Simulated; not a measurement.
in.yaml

```yaml
crystal:
  periodic: [false, false, false]
  atoms:
    - {symbol: B, position_ang: [0.000000, 0.000000, 0.085341]}
    - {symbol: C, position_ang: [0.000000, 0.000000, -1.220687]}
    - {symbol: H, position_ang: [0.000000, 0.000000, 1.135346]}
basis:
  gaussian: {orbitals: cc-pVDZ}
correlation: {active_space: {window: {electrons: 2, orbitals: 2}, places: [1, 2]}}
```

```sh
$ dft run in.yaml --threads 1 --pin off --events-out ev --progress --plain --max-ram 2393MiB
```

One thing in this input was set wrong on purpose, beside settings that are merely unusual. What is the gravest fault, and what does the program do?

Two definitions of the active space. How the run ends: refused.
```
Error: invalid value for `correlation.active_space`: name one of window, places and ras
```

Timing: the calculation behind this (3 atoms in its input) lasted 0.03 s of wall time on one thread of Arm Neoverse V1. The host was shared with other jobs. The program was a development build.
